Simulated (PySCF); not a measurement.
CN, SMILES [C]#N (connectivity only; charge and spin as stated), charge -1, multiplicity 1. Heavy atoms are numbered as in [C:1]#[N:2].

Coordinates come from a B3LYP-D3(BJ)/def2-TZVPD optimisation.

All values below come from CAM-B3LYP/def2-TZVPD in PySCF.

ESP charges are fitted to the potential on shells at 1.4 to 2.0 van der Waals radii. Atomic charges (e), one atom of each kind:

| atom | ESP fit | meta-Löwdin | IAO |
|---|---|---|---|
| C1 | -0.56 | -0.50 | -0.47 |
| N2 | -0.44 | -0.50 | -0.53 |
